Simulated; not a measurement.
`FC#CS` + NH₃ → `NC#CF` + H₂S  (substitution at a C–S bond)

Gas-phase electronic energies from the program, PBE0-D4/def2-TZVP geometries. CBS: MP2 limit from def2 TZ/QZ plus the TZ coupled-cluster correction, frozen cores. This one scheme is used for every species. Functionals use def2-TZVPP. Each species was taken in one conformer, which may not be the lowest.

```json
{"species": "`FC#CS`", "RPA@PBE/def2-TZVPP energy (Eh)": "-574.33456"}
{"species": "NH₃", "RPA@PBE/def2-TZVPP energy (Eh)": "-56.59828"}
{"species": "`NC#CF`", "RPA@PBE/def2-TZVPP energy (Eh)": "-231.88413"}
{"species": "H₂S", "RPA@PBE/def2-TZVPP energy (Eh)": "-399.03928"}
```

**Question.** Work out ΔE.

**Answer.** ΔE = (-231.88413) + (-399.03928) − (-574.33456) − (-56.59828) = 0.00943 Eh = +24.8 kJ/mol. CCSD(T)/CBS gives +27.4 kJ/mol.

Largest T1 diagnostic among the species: 0.013.

In def2-TZVPP, CCSD(T) changes the Hartree–Fock value by +12.8 kJ/mol (the triples alone add +3.3 kJ/mol) and MP2 changes it by +18.9 kJ/mol. From BLYP to BHLYP (50 % exact exchange), in def2-TZVPP and without D4, ΔE moves by −5.9 kJ/mol.

Wall times of runs on species here (3 to 6 atoms): PBE0-D4/def2-TZVPP single point (4 runs), 0.25 to 1.2 s each; PBE0-D4/def2-TZVP vibrational analysis (4 runs), 2.9 to 45 s each. They ran on 2 threads of various AMD EPYC, Arm Neoverse and Intel Xeon processors (where recorded). Some hosts were shared, so the times are rough. The program was a development build.
